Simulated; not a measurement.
# Nudged elastic band run: AlClH₃

Input:

```yaml
crystal:
  periodic: [false, false, false]
  atoms:
    - { symbol: Al, position_ang: [0.001774, -5.6e-05, -0.136153] }
    - { symbol: Cl, position_ang: [0.010258, -0.000664, 1.970522] }
    - { symbol: H, position_ang: [1.397247, 0.000157, -0.867721] }
    - { symbol: H, position_ang: [-1.39955, 0.000157, -0.856461] }
    - { symbol: H, position_ang: [-0.009729, 0.000406, 4.959813] }
magnetization:
  spin_polarized: true
  initial_magnetization: 1
basis:
  gaussian: { orbitals: def2-SVP }
hamiltonian:
  xc: r2scanh
  dispersion: d4
neb:
  order_check: false
  images: 5
  f_tol: 0.05
  max_iterations: 60
  final_atoms:
    - { symbol: Al, position_ang: [-0.00033981, 0.00026951, -0.50360775] }
    - { symbol: Cl, position_ang: [0.00056474, -0.00093081, 3.47514507] }
    - { symbol: H, position_ang: [1.37197243, 0.000191, -1.33126952] }
    - { symbol: H, position_ang: [-1.37301551, 0.00018233, -1.33066595] }
    - { symbol: H, position_ang: [0.00081815, 0.00028797, 4.76039814] }
  initial_path:
    images:
      - { positions_ang: [[0.001774, -5.6e-05, -0.136153], [0.010258, -0.000664, 1.970522], [1.397247, 0.000157, -0.867721], [-1.39955, 0.000157, -0.856461], [-0.009729, 0.000406, 4.959813]] }
      - { positions_ang: [[0.00115514, -3.411e-05, -0.09076867], [0.00687847, -0.00044733, 2.140348], [1.38178263, 0.00011035, -0.83851734], [-1.38341537, 0.00011039, -0.83093732], [-0.00640086, 0.0002607, 4.68987533]] }
      - { positions_ang: [[0.00053627, -1.222e-05, -0.04538433], [0.00349894, -0.00023066, 2.310174], [1.36631825, 6.371e-05, -0.80931369], [-1.36728074, 6.378e-05, -0.80541364], [-0.00307272, 0.00011539, 4.41993766]] }
      - { positions_ang: [[-8.259e-05, 9.67e-06, 0.0], [0.0001194, -1.398e-05, 2.48], [1.35085388, 1.706e-05, -0.78011003], [-1.35114612, 1.716e-05, -0.77988996], [0.00025543, -2.991e-05, 4.14999999]] }
      - { positions_ang: [[-0.00016833, 9.629e-05, -0.16786925], [0.00026785, -0.00031959, 2.81171502], [1.35789339, 7.504e-05, -0.96382986], [-1.35843591, 7.222e-05, -0.96348195], [0.000443, 7.605e-05, 4.35346604]] }
      - { positions_ang: [[-0.00025407, 0.0001829, -0.3357385], [0.0004163, -0.0006252, 3.14343004], [1.36493291, 0.00013302, -1.14754969], [-1.36572571, 0.00012728, -1.14707395], [0.00063057, 0.00018201, 4.55693209]] }
      - { positions_ang: [[-0.00033981, 0.00026951, -0.50360775], [0.00056474, -0.00093081, 3.47514507], [1.37197243, 0.000191, -1.33126952], [-1.37301551, 0.00018233, -1.33066595], [0.00081815, 0.00028797, 4.76039814]] }
```

Command:

```bash
$ dft run input.yaml --threads 1 --pin off --max-ram 2048MiB --backend cpu --events-out ev --progress --plain --runs-dir out
```

Output, in part (warnings, iteration lines, the closing report on the highest movable image, with atoms numbered from 0):

```
NEB end point (image 0): max|allowed force component| = 3.339e-3 eV/Å (the criterion of neb.relax_end_points is 1.000e-2)
NEB end point (image 6): max|allowed force component| = 4.449e-3 eV/Å (the criterion of neb.relax_end_points is 1.000e-2)
NEB iter   1: max|band force component| = 2.948e0 eV/Å  barrier→ = 1.2410 eV  barrier← = 0.5334 eV  Δτ_max = 0.1983 Å  (184 SCF iters)
NEB iter   2: max|band force component| = 2.587e0 eV/Å  barrier→ = 1.3344 eV  barrier← = 0.6268 eV  Δτ_max = 0.2000 Å  (150 SCF iters)
NEB iter   3: max|band force component| = 1.898e1 eV/Å  barrier→ = 2.5728 eV  barrier← = 1.8653 eV  Δτ_max = 0.0991 Å  (155 SCF iters)
NEB iter   4: max|band force component| = 4.454e0 eV/Å  barrier→ = 0.9556 eV  barrier← = 0.2480 eV  Δτ_max = 0.0888 Å  (142 SCF iters)
NEB iter   5: max|band force component| = 2.064e0 eV/Å  barrier→ = 0.9578 eV  barrier← = 0.2503 eV  Δτ_max = 0.0642 Å  (137 SCF iters)
NEB iter   6: max|band force component| = 4.497e-1 eV/Å  barrier→ = 0.9437 eV  barrier← = 0.2361 eV  CI = image 3  Δτ_max = 0.1638 Å  (130 SCF iters)
NEB iter   7: max|band force component| = 5.074e-1 eV/Å  barrier→ = 1.0021 eV  barrier← = 0.2945 eV  CI = image 3  Δτ_max = 0.0404 Å  (141 SCF iters)
NEB iter   8: max|band force component| = 1.503e-1 eV/Å  barrier→ = 1.0001 eV  barrier← = 0.2926 eV  CI = image 3  Δτ_max = 0.0075 Å  (134 SCF iters)
NEB iter   9: max|band force component| = 1.625e-2 eV/Å  barrier→ = 1.0001 eV  barrier← = 0.2926 eV  CI = image 3  Δτ_max = 0.0000 Å  (262 SCF iters)
Total energy: -19158.47491742 eV, -704.0609671345 hartree
Atom 0 at    -0.000275    -0.002418     0.017076 Å, force     0.000013    -0.006329     0.006293 eV/Å
Atom 1 at    -0.000006    -0.002486     2.581238 Å, force     0.000009    -0.003114    -0.014132 eV/Å
Atom 2 at     1.384373     0.001378    -0.777213 Å, force     0.001459     0.003104    -0.002010 eV/Å
Atom 3 at    -1.384655     0.001379    -0.777699 Å, force    -0.001467     0.003106    -0.001986 eV/Å
Atom 4 at     0.000563     0.002147     4.026597 Å, force    -0.000015     0.003233     0.011834 eV/Å
Dipole moment:     0.000009     0.000446     0.037264 e Å
```

It converged. A vibrational analysis at the climbing image gives 2 clearly imaginary modes (468i, 354i cm⁻¹): a point of higher order, so a lower path passes nearby.

Final band (atoms are numbered from 1 in the order of the input):

```
image  path coordinate (Å)  energy (eV)  Al1–Cl2 (Å)  Cl2–H5 (Å)
    0                 0.00         0.00         2.11        2.99
    1                 0.42         0.02         2.11        2.53
    2                 0.83         0.25         2.17        2.00
    3                 1.25         1.00         2.56        1.45
    4                 1.75         0.82         3.08        1.30
    5                 2.25         0.73         3.53        1.29
    6                 2.75         0.71         3.98        1.29
```

Time of the run: 97 s on 1 thread of Intel(R) Xeon(R) Platinum 8488C (Sapphire Rapids) (shared host), peak memory 0.17 GiB.
